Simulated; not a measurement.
Spectroscopic constants of P2, closed-shell singlet (the spin of the measured ground state).

D_e counts from the fitted minimum to each atom's lowest state at the same level, without counterpoise. The singlet is restricted.

Cores are frozen in the correlated methods. CBS(a, b) extrapolates the correlation energy as X⁻³ and adds the Hartree–Fock energy of set b.

The values were computed with an electronic-structure code. Values without a source in brackets are computed.

| level | bond energy D_e (kcal/mol) |
|---|---|
| r2SCAN/def2-TZVPP | 112.64 |
| B97M-V/def2-TZVPP | 123.19 |
| BHLYP/def2-TZVPP | 103.55 |
| B2PLYP/def2-TZVPP | 115.05 |
| CCSD/aug-cc-pV(T+d)Z | … |
| CCSD/aug-cc-pV(Q+d)Z | 103.14 |
| CCSD(T)/def2-QZVPP | 111.56 |
| CCSD(T)/CBS(aug-cc-pV(T+d)Z, aug-cc-pV(Q+d)Z) | 116.11 |
| CCSD(T)/CBS(def2-TZVPP, def2-QZVPP) | 115.61 |

### Question
What belongs in the gaps?

### Answer

- CCSD/aug-cc-pV(T+d)Z, bond energy D_e (kcal/mol): 97.92

Doubts at one or more of the structures used: a restricted determinant that unrestricted orbitals would lower (CCSD/aug-cc-pV(T+d)Z, CCSD/aug-cc-pV(Q+d)Z, CCSD(T)/def2-QZVPP, CCSD(T)/CBS(aug-cc-pV(T+d)Z, aug-cc-pV(Q+d)Z), CCSD(T)/CBS(def2-TZVPP, def2-QZVPP)).
